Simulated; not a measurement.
Input:

Input:
```yaml
crystal:
  periodic: [false, false, false]
  atoms:
    - {symbol: Al, position_ang: [-0.08848961, 0.15669812, 0.36540634]}
    - {symbol: F, position_ang: [-1.32578174, -0.90602136, -0.15113852]}
    - {symbol: F, position_ang: [0.07325047, 1.39829894, -0.80050560]}
    - {symbol: F, position_ang: [1.38034959, -0.71861932, 0.42383495]}
basis:
  gaussian:
    orbitals: def2-TZVPD
hamiltonian:
  xc: {name: PBE-QIDH}
total_charge: -1
magnetization: {spin_polarized: true, initial_magnetization: 1}
correlation: {electrons: outside_noble_gas}
```

**Question.** Which total energy does the run end on?

**Answer.** -541.85587 Eh (PBE-QIDH/def2-TZVPD). The basis has 163 functions.
